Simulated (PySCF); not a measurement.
An unknown is described by computed data only.

Formula: C3H3ClF2.

* Dipole: 2.13 D [PBE0/pcSseg-1]
* Rotational structure: rotational constants A, B, C: 5.580, 1.945, 1.768 GHz [PBE0-D3(BJ)/def2-SVP]
* 1H NMR: chemical shifts (computed TMS as zero) by class: 3.07 (1 H), 1.67 (1 H), 1.22 (1 H) ppm [GIAO PBE0/pcSseg-1]
* 13C NMR: chemical shifts (computed TMS as zero) by class: 110.9 (1 C), 38.3 (1 C), 22.7 (1 C) ppm [GIAO PBE0/pcSseg-1]
* NMR, other nuclei: isotropic shieldings of nuclei other than C and H, by class: 319 (1 F), 334 (1 F), 848 (1 Cl) ppm [GIAO PBE0/pcSseg-1]

Gas-phase values; electronic properties from PySCF, density fitting. Levels stand in brackets. Geometry: PBE0-D3(BJ)/def2-SVP; no solvent, vibrations or thermal averaging. NMR values are class means; diastereotopic atoms form classes of their own.

Question: Give a SMILES that accounts for the data.

Answer: Numbering: `[F:1][C:2]1([F:3])[CH2:4][C@H:5]1[Cl:6]`. Its formula, C3H3ClF2, gives 1 degree of unsaturation: 1 ring and 0 π bonds in the structure found. 3 carbons fall into 3 classes; from least to most shielded: CF2 carbon [C2] (110.9 ppm), sp3 C–Cl carbon [C5] (38.3 ppm), three-membered-ring carbon [C4] (22.7 ppm). Hydrogen classes from least to most shielded: 1 H on an sp3 C–Cl carbon, C5 (3.07 ppm), 1 H on a three-membered-ring carbon, C4 (1.67 ppm), 1 H on a three-membered-ring carbon, C4 (1.22 ppm). The other shieldings belong to: 319 ppm, fluorine of a CF2 group [F1]; 334 ppm, fluorine of a CF2 group [F3]; 848 ppm, alkyl chlorine [Cl6]. The optimised geometry has point group C1 and is an asymmetric top. Structure: 1,1-difluoro-2-chlorocyclopropane (`FC1(F)C[C@H]1Cl`). The assignments are read from this structure; whether some other isomer fits the data as well wasn't checked. The mirror image fits equally.

Wall times with 9 atoms in the input: PBE0/pcSseg-1 NMR shielding, 9.9 s; PBE0-D3(BJ)/def2-SVP geometry optimisation, 22 s. They ran on one thread (processor not recorded). Each time covers all that its run computed.
